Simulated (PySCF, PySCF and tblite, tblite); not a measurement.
# C4H7NO: a path driven as rotation about a bond, and NMR exchange, part 2 of 2

PySCF and tblite. Atoms count from 0. Earlier steps stand in the parts before.

## 9. Shieldings, end: PBE0/pcSseg-1

The job: settings as JSON, then the geometry in Å.

```
{"job": {"kind": "nmr", "xc": "PBE0", "basis": "pcSseg-1", "pop": false}, "charge": 0, "multiplicity": 1}
C      2.223114    -0.369202    -0.371336
N      0.805510    -0.482285    -0.628350
C     -0.161777     0.094362     0.113135
C     -1.512455     0.006369    -0.064512
C     -2.397705     0.713025     0.848565
O     -2.045045     1.401533     1.792922
H      2.763488     0.041100    -1.241773
H      2.676108    -1.343051    -0.114059
H      2.381762     0.311788     0.476382
H      0.517711    -1.060995    -1.410373
H      0.187791     0.705867     0.953625
H     -1.950998    -0.582034    -0.876100
H     -3.489847     0.583174     0.625394
```

The program printed:

```text
coarse grid: 10832 points
cycle   1  E = -286.0373756375  dE =  8.327e-01  |g| = 8.036e-01  |ddm| = 3.150e+00
cycle   2  E = -285.4554053674  dE =  5.820e-01  |g| = 1.809e+00  |ddm| = 3.758e+00
cycle   3  E = -286.1758112042  dE = -7.204e-01  |g| = 1.464e-01  |ddm| = 3.081e+00
cycle   4  E = -286.1797439399  dE = -3.933e-03  |g| = 8.562e-02  |ddm| = 2.168e-01
cycle   5  E = -286.1814384360  dE = -1.694e-03  |g| = 2.403e-02  |ddm| = 8.933e-02
cycle   6  E = -286.1815518914  dE = -1.135e-04  |g| = 9.745e-03  |ddm| = 2.323e-02
cycle   7  E = -286.1815718826  dE = -1.999e-05  |g| = 3.025e-03  |ddm| = 9.694e-03
cycle   8  E = -286.1815740470  dE = -2.164e-06  |g| = 8.652e-04  |ddm| = 4.096e-03
final grid: 104640 points
cycle   9  E = -286.2251577586  dE = -9.524e-06  |g| = 1.211e-02  |ddm| = 2.439e-02
cycle  10  E = -286.2250784619  dE =  7.930e-05  |g| = 2.348e-02  |ddm| = 3.101e-02
cycle  11  E = -286.2251869587  dE = -1.085e-04  |g| = 2.300e-03  |ddm| = 2.344e-02
cycle  12  E = -286.2251880835  dE = -1.125e-06  |g| = 2.269e-04  |ddm| = 2.233e-03
cycle  13  E = -286.2251880891  dE = -5.626e-09  |g| = 1.867e-04  |ddm| = 3.711e-04
cycle  14  E = -286.2251880972  dE = -8.045e-09  |g| = 2.518e-05  |ddm| = 1.472e-04
cycle  15  E = -286.2251880973  dE = -1.139e-10  |g| = 1.110e-05  |ddm| = 2.804e-05
converged SCF energy = -286.2251880973

GIAO shielding tensors (ppm)
atom      isotropic    diamagn.    paramagn.     s11        s22        s33       span
  0 C      146.977     243.361     -96.384    127.324    127.752    185.855     58.531
  1 N      165.435     326.406    -160.971     93.298    183.278    219.728    126.431
  2 C       29.929     256.696    -226.768    -66.093     24.188    131.691    197.784
  3 C       82.698     258.852    -176.154     -0.199    109.335    138.959    139.158
  4 C       -3.133     241.894    -245.026    -98.626     -9.311     98.539    197.165
  5 O     -236.411     404.472    -640.882   -745.140   -347.923    383.831   1128.972
  6 H       28.120      27.371       0.749     23.654     26.208     34.497     10.843
  7 H       28.101      27.433       0.667     23.604     26.169     34.530     10.926
  8 H       28.414      28.908      -0.494     25.097     27.237     32.907      7.810
  9 H       27.940      34.696      -6.756     19.995     29.550     34.275     14.280
 10 H       23.950      32.594      -8.643     21.582     22.610     27.659      6.078
 11 H       26.295      33.131      -6.836     23.245     25.749     29.891      6.646
 12 H       22.103      25.108      -3.005     20.073     21.750     24.487      4.414
```

It took 7.8 s on 1 thread of AMD EPYC 9R14, shared host; peak memory 0.68 GiB.

This run: HOMO -6.19 eV, LUMO -0.78 eV; dipole 5.70 D.

## 10. Kinetics and line shapes

The job: settings as JSON, then the geometry in Å.

```
{"job": {"smiles": "CNC=CC=O", "charge": 0, "mult": 1, "motion": "rotation", "what": "push-pull alkene", "atoms": [2, 3], "drives": [{"terms": [["t", [1, 2, 3, 4], 0.25], ["t", [1, 2, 3, 11], 0.25], ["t", [10, 2, 3, 4], 0.25], ["t", [10, 2, 3, 11], 0.25]], "by": 180, "n": 12}], "study": "path", "level": {"kind": "nmr", "xc": "PBE0", "basis": "pcSseg-1"}, "fields": [90, 270, 600], "first": 2, "seed": 195, "refine": {"xc": "B3LYP", "basis": "def2-SVP"}, "kind": "path"}, "charge": 0, "multiplicity": 1}
C      2.056951    -0.451318    -0.103650
N      0.641136    -0.303913     0.050041
C     -0.073519     0.746448    -0.330826
C     -1.429150     0.825980    -0.153850
C     -2.160692    -0.227447     0.458024
O     -1.685404    -1.280946     0.878392
H      2.287226    -1.328464    -0.713811
H      2.537692    -0.577586     0.869886
H      2.472666     0.432165    -0.588302
H      0.086188    -1.047158     0.487513
H      0.469528     1.561168    -0.799908
H     -1.959052     1.703268    -0.482165
H     -3.247958    -0.051710     0.547999
```

The program printed:

```text
stationary points (kcal/mol above the start)
  n  kind          group   xTB      DFT    lowest mode
  0  minimum      Cs       0.00     0.00      79.7
  1  saddle       C1      44.78    46.05   -1250.6
  2  minimum      Cs       4.36     6.21      42.4

GFN2-xTB energies: T/K, barrier G, reaction G (kcal/mol), k forward, k back (1/s)
 150.00    42.96     4.08   1.58e-50    1.4e-44
 200.00    42.94     3.99   9.86e-35   2.28e-30
 250.00    42.92     3.90   3.14e-25      8e-22
 298.15    42.90     3.80   4.48e-19   2.72e-16
 350.00    42.87     3.69   2.49e-14   4.98e-12
 400.00    42.84     3.58   6.52e-11   5.86e-09
 500.00    42.80     3.36    4.1e-06    0.00012

B3LYP-D3(BJ)/def2-SVP energies: T/K, barrier G, reaction G (kcal/mol), k forward, k back (1/s)
 150.00    46.36     6.07    1.8e-55   1.25e-46
 200.00    46.34     5.98   1.93e-38   6.62e-32
 250.00    46.31     5.88    3.4e-28   4.71e-23
 298.15    46.29     5.78   1.46e-21   2.53e-17
 350.00    46.26     5.67   1.89e-16   6.58e-13
 400.00    46.24     5.56   9.12e-13   9.98e-10
 500.00    46.19     5.34   1.35e-07   2.92e-05

PBE0/pcSseg-1 + D3(BJ) energies: T/K, barrier G, reaction G (kcal/mol), k forward, k back (1/s)
 150.00    44.23     5.94   2.24e-52   1.01e-43
 200.00    44.21     5.85   4.06e-36   1.01e-29
 250.00    44.19     5.75   2.45e-26   2.62e-21
 298.15    44.16     5.65   5.27e-20   7.34e-16
 350.00    44.14     5.54   4.02e-15   1.16e-11
 400.00    44.11     5.43   1.32e-11   1.23e-08
 500.00    44.06     5.21   1.14e-06   0.000217
```

Barriers by level (kcal/mol; entropies in cal/(mol K)). Zero-point and thermal terms come from xTB in every row. ΔG‡ leaves symmetry out; the rate counts equivalent paths (a factor of 2); effective ΔG‡, where given, is the barrier that would give that rate by Eyring's equation alone:

```csv
level,ΔE‡,with zero-point,ΔH‡,ΔS‡,ΔG‡ (298 K),ΔE of reaction,k at 298 K (1/s),effective ΔG‡
GFN2-xTB,44.78,42.99,43.00,0.4,42.90,4.36,4.5e-19,42.49
B3LYP-D3(BJ)/def2-SVP,48.18,46.38,46.40,0.4,46.29,6.34,1.5e-21,45.88
PBE0/pcSseg-1 + D3(BJ),46.05,44.26,44.27,0.4,44.16,6.21,5.3e-20,43.75
```

Sites that the driver pairs across this motion, and where their lines would merge (no couplings; faster rotations or exchange between molecules can average them sooner):

```csv
nucleus,sites: shielding (ppm),proton frequency (MHz),spread (Hz),coalescence (K),lines at 298 K
1H,H9: 20.76; H9 (end): 27.94,600,4309,not given,–
17O,O5: -206.1; O5 (end): -236.4,600,2464,not given,–
15N,N1: 144.4; N1 (end): 165.4,600,1277,not given,–
13C,C4: -8.2; C4 (end): -3.1,600,771,not given,–
13C,C2: 26.0; C2 (end): 29.9,600,586,not given,–
1H,H10: 24.90; H10 (end): 23.95,600,572,not given,–
13C,C3: 85.5; C3 (end): 82.7,600,416,not given,–
1H,"H6, H7, H8: 28.33; H6, H7, H8 (end): 28.21",600,70,not given,–
```

A dash: the driver gave no coalescence for this row (it judged the minor form too scarce).

Rows that set an atom against itself at the end compare its shielding in the two forms.

Lines of quadrupolar nuclei are broad, so their coalescence could hardly be seen.

## 11. What came out

The summary covers parts 1 to 2.

| quantity | value |
| --- | --- |
| barrier (PBE0/pcSseg-1 + D3(BJ)) | ΔE‡ 46.0, ΔG‡(298 K) 44.2 kcal/mol |
| barrier (GFN2-xTB) | ΔE‡ 44.8 kcal/mol |
| rate at 298 K | 5.3e-20 s⁻¹ |
| end of the path | 6.2 kcal/mol from the start |
| stages that failed or stayed incomplete | 1 |

In words: DFT puts the top 46.0 kcal/mol above the start (xTB: 44.8); the rate from the DFT barrier is 5.3e-20 s⁻¹ at 298 K. An error of 1.4 kcal/mol changes that rate tenfold. A twisted double bond can be a diradical, which a closed-shell calculation places too high.
